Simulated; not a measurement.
A run for the program: R-PBE0/def2-TZVPPD on CH3NO (SMILES NC=O). Files ending in .json are basis or fitting sets from the Basis Set Exchange.

Input:
```yaml
crystal:
  periodic: [false, false, false]
  atoms:
    - {symbol: N, position_ang: [-1.09269373, 0.06253284, 3.31590036]}
    - {symbol: C, position_ang: [0.11381289, 0.13947599, 3.92809003]}
    - {symbol: O, position_ang: [1.18151063, 0.17437287, 3.35858075]}
    - {symbol: H, position_ang: [-1.13856935, 0.03147481, 2.31000160]}
    - {symbol: H, position_ang: [-1.94384831, 0.03845632, 3.84850406]}
    - {symbol: H, position_ang: [0.02657692, 0.16793791, 5.02978925]}
basis:
  gaussian:
    orbitals: def2-TZVPPD.json
hamiltonian:
  xc: {name: PBE0}
scf: {lower_state_search: off}
```

### Question
What total energy does the run end on?

### Answer
-169.7805 hartree.
